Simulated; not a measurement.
System: CH$_{5}$BNO$_{2}$, net charge 0, doublet state. It need not be the lowest isomer of its formula. 
Geometry from a B3LYP-D3(BJ)/def2-TZVP optimisation:
SMILES: B(O)([N]C)O
```xyz
10

C      1.9036     0.4250    -0.2733
N      0.6971     0.6128     0.4587
B     -0.5089    -0.0988     0.1030
O     -0.4796    -1.4585    -0.0456
O     -1.7020     0.5680    -0.0299
H      2.7654     0.8524     0.2424
H      2.0837    -0.6414    -0.4725
H      1.8299     0.8986    -1.2653
H     -1.3579    -1.8376    -0.1602
H     -1.6247     1.5058     0.1728
```
Charge 0, spin multiplicity 2.


Property: enthalpy of formation at 298 K (from the atomisation energy, B3LYP-D3(BJ)/def2-TZVP harmonic zero-point and thermal terms from the program, and the atoms' enthalpies of formation in the G2/97 table, which holds older values for B and Si; no spin-orbit terms, and no core term in the frozen-core levels), in kcal/mol. Cores are frozen in the correlated levels unless marked. Open shells are spin-unrestricted. No spin-orbit coupling. Non-relativistic. The coupled-cluster limit lacks core correlation, which all-electron functionals hold. Basis-set limits of correlation are two-point, X^-3; Hartree-Fock from the larger set.

```csv
level,program,enthalpy of formation at 298 K (kcal/mol)
r2SCAN/def2-TZVPD,unnamed code,-128.1
CAM-B3LYP-D4/def2-TZVPD,unnamed code + dftd4,-132.8
B2GP-PLYP/def2-TZVPD,unnamed code,-110.0
SCS-MP2/STO-3G,unnamed code,-18.9
```

Problem. What does CCSD(T)/CBS(cc-pVTZ,cc-pVQZ) give?

Solution. -120.9 kcal/mol, so SCS-MP2/STO-3G differs from it by 102.0 kcal/mol.
